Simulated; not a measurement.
`FCC(F)CF` + `C=C(O)S` → `C=C(O)SCF` + `FCCF`  (substitution at a C–C bond)

Computed with an electronic-structure code on PBE0-D4/def2-TZVP structures; ΔE is electronic, products minus reactants. CCSD(T)/CBS is the MP2 limit (def2-TZVPP, def2-QZVPP) plus CCSD(T) − MP2 in def2-TZVPP, frozen cores. Functionals use def2-TZVPP. One conformer a species, not always the lowest.

```csv
level,ΔE (kJ/mol)
r2SCAN,3.3
CCSD/CBS(def2),10.4
```

What does CCSD(T)/CBS give? (Best estimate.)

Computed: +7.5 kJ/mol. The listed levels differ from it by -4.2, 2.9 kJ/mol.

Largest T1 diagnostic among the species: 0.013.

From PBE to PBE0 (25 % exact exchange), in def2-TZVPP and without D4, ΔE moves by +5.3 kJ/mol. In def2-TZVPP, CCSD(T) changes the Hartree–Fock value by −6.9 kJ/mol (the triples alone add −2.9 kJ/mol) and MP2 changes it by −10.9 kJ/mol.

CCSD(T)/CBS has its own doubt, a few kJ/mol and more with outer-core shells, so smaller differences from it don't rank the levels.

Wall times of runs on species here: PBE0-D4/def2-TZVP vibrational analysis (3 runs), 32 s to 2.3 min each. They ran on 2 to 4 threads of Arm Neoverse V1 or Arm Neoverse V2. Shared hosts; development build.
